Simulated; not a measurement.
One elementary step

Start structure (Si$_{2}$H$_{7}$F, singlet), relaxed at PBE0-D4/def2-TZVP:

```tsv
atom	x (Å)	y (Å)	z (Å)
Si1	-1.2618	-0.0102	0.0376
H2	-1.1050	-1.0696	-1.0117
H3	-2.0818	1.0673	-0.5744
H4	-2.0205	-0.6344	1.1524
Si5	0.8137	0.7976	0.7602
H6	0.5097	-1.5000	-1.5053
F7	1.4228	-1.5916	-1.6350
H8	0.5622	1.8339	1.7977
H9	1.6129	-0.3035	1.3533
H10	1.5478	1.4105	-0.3748
```

The step: Si₂H₆ ([SiH3][SiH3]) + HF → Si₂H₅F ([F][SiH2][SiH3]) + H₂; bonds formed: Si1–F7, H2–H6; bonds broken: Si1–H2, H6–F7. Basis: def2-TZVPP and def2-QZVPP; cores frozen in the correlated methods. Extrapolation: Hartree–Fock as exp(−7.88 √X), correlation as X^−2.97. Energies below are by CCSD(T) at an estimated basis limit (MP2 extrapolated from triple and quadruple zeta, plus CCSD(T) − MP2 in triple zeta).

(1) What are the electronic barrier and the energy of the step, from the start structure to the end structure? (An estimate is asked for; the value comes from the calculation.)

No T1 diagnostic of these runs exceeds 0.015.

Answers

(1) Computed: Barrier 1.574 eV; step energy -0.958 eV (downhill); reverse barrier, their difference, 2.532 eV. Barrier and step energy count from the start structure, the reverse barrier from the end structure.

The saddle point: One imaginary mode of 1105i cm⁻¹.
| pair | start (Å) | saddle (Å) | end (Å) |
| --- | --- | --- | --- |
| Si1–F7 | 3.54 | 1.97 | 1.61 |
| H2–H6 | 1.74 | 0.96 | 0.75 |
| Si1–H2 | 1.50 | 1.70 | 3.82 |
| H6–F7 | 0.93 | 1.23 | 2.72 |

Zero-point energy (harmonic, PBE0-D4): ZPE is 1.633 eV at the start and 1.584 eV at the saddle, so the barrier goes from 1.574 to 1.525 eV.

Labels in which every atom is bracketed show which atoms are joined, not bond orders.

For scale, one of the runs: CCSD(T)/def2-TZVPP, 213 basis functions (an equivalent command: `dft run in.yaml --threads 4`). The run took 78 s on 4 CPU threads (shared host), with 2.9 GiB of host memory at its peak.
